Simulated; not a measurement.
## A relaxation, step by step

CH5NO2S, singlet, PBE0-D4/def2-mTZVP. Settings:

```yaml
hamiltonian: {xc: pbe0, dispersion: d4}
relax: {f_tol: 0.03, max_steps: 60, escape_saddle: false}
```

Start, the saddle point found with PBE0-D4 in triple zeta (not stationary at another level):

H1  (-1.257, 0.174, -0.071)
O2  (0.007, 0.602, 1.086)
C3  (1.108, 0.202, 0.706)
O4  (2.183, 0.440, 1.473)
S5  (1.468, -0.662, -0.742)
H6  (-0.229, -0.583, -1.126)
N7  (-1.394, -0.306, -0.984)
H8  (1.853, 0.924, 2.244)
H9  (-1.993, -1.117, -0.896)
H10  (-1.746, 0.327, -1.691)
(Å)

```json
{"step": "1", "energy less the last (meV)": "23.7", "largest force component (eV/Å)": "0.249"}
{"step": "2", "energy less the last (meV)": "18.6", "largest force component (eV/Å)": "0.215"}
{"step": "3", "energy less the last (meV)": "14.4", "largest force component (eV/Å)": "0.148"}
{"step": "4", "energy less the last (meV)": "12.6", "largest force component (eV/Å)": "0.110"}
{"step": "5", "energy less the last (meV)": "9.6", "largest force component (eV/Å)": "0.118"}
{"step": "6 (rejected trial)", "energy less the last (meV)": "15.5", "largest force component (eV/Å)": "0.801"}
{"step": "7", "energy less the last (meV)": "1.8", "largest force component (eV/Å)": "0.050"}
{"step": "8", "energy less the last (meV)": "0.6", "largest force component (eV/Å)": "0.033"}
{"step": "9", "energy less the last (meV)": "0.1", "largest force component (eV/Å)": "0.041"}
{"step": "10", "energy less the last (meV)": "0.0", "largest force component (eV/Å)": "0.020"}
```

Step 3, positions (Å) and forces (eV/Å):

```tsv
atom	x	y	z	Fx	Fy	Fz
H1	-1.291	0.177	-0.082	0.003	0.044	0.087
O2	0.016	0.603	1.097	0.148	-0.043	-0.057
C3	1.123	0.205	0.715	-0.109	-0.002	0.021
O4	2.202	0.443	1.484	-0.071	0.020	-0.004
S5	1.475	-0.665	-0.747	0.100	0.042	0.091
H6	-0.261	-0.576	-1.122	-0.079	-0.011	-0.043
N7	-1.398	-0.308	-0.990	-0.013	-0.010	-0.034
H8	1.871	0.927	2.259	0.010	-0.030	-0.052
H9	-1.992	-1.127	-0.907	0.004	-0.011	-0.001
H10	-1.744	0.320	-1.708	0.007	0.000	-0.008
```

Step 5, positions (Å) and forces (eV/Å):

| atom | x | y | z | Fx | Fy | Fz |
| --- | --- | --- | --- | --- | --- | --- |
| H1 | -1.262 | 0.177 | -0.074 | 0.034 | 0.017 | 0.046 |
| O2 | 0.015 | 0.597 | 1.084 | -0.046 | -0.023 | 0.020 |
| C3 | 1.124 | 0.196 | 0.713 | 0.059 | 0.031 | -0.118 |
| O4 | 2.193 | 0.447 | 1.488 | -0.035 | -0.018 | 0.016 |
| S5 | 1.495 | -0.667 | -0.747 | 0.026 | 0.008 | 0.077 |
| H6 | -0.285 | -0.582 | -1.144 | -0.069 | 0.013 | 0.004 |
| N7 | -1.394 | -0.306 | -0.986 | 0.032 | -0.008 | -0.008 |
| H8 | 1.851 | 0.933 | 2.256 | 0.005 | -0.009 | -0.014 |
| H9 | -1.992 | -1.121 | -0.894 | -0.005 | -0.019 | -0.003 |
| H10 | -1.745 | 0.326 | -1.697 | -0.002 | 0.009 | -0.020 |

Step 9, positions (Å) and forces (eV/Å):

```
atom       x       y       z      Fx      Fy      Fz
  H1  -1.104   0.163  -0.046   0.004   0.000   0.001
  O2  -0.007   0.571   1.030  -0.010   0.005   0.005
  C3   1.127   0.184   0.683   0.000   0.005   0.009
  O4   2.153   0.463   1.503   0.000   0.011   0.020
  S5   1.554  -0.677  -0.743   0.019  -0.026  -0.041
  H6  -0.362  -0.617  -1.227   0.004   0.000   0.001
  N7  -1.376  -0.301  -0.971  -0.013   0.003   0.003
  H8   1.768   0.944   2.253   0.002   0.002   0.004
  H9  -2.000  -1.090  -0.841  -0.002  -0.001   0.001
 H10  -1.752   0.360  -1.642  -0.002   0.002  -0.002
```

Last step (10):

H1  (-1.092, 0.163, -0.043)
O2  (-0.009, 0.568, 1.025)
C3  (1.128, 0.183, 0.680)
O4  (2.149, 0.465, 1.505)
S5  (1.559, -0.679, -0.745)
H6  (-0.366, -0.619, -1.233)
N7  (-1.375, -0.301, -0.969)
H8  (1.760, 0.945, 2.254)
H9  (-2.002, -1.087, -0.835)
H10  (-1.753, 0.363, -1.637)
(Å)

The run took about 14 s on 4 CPU threads of an Arm Neoverse V2 (shared host).
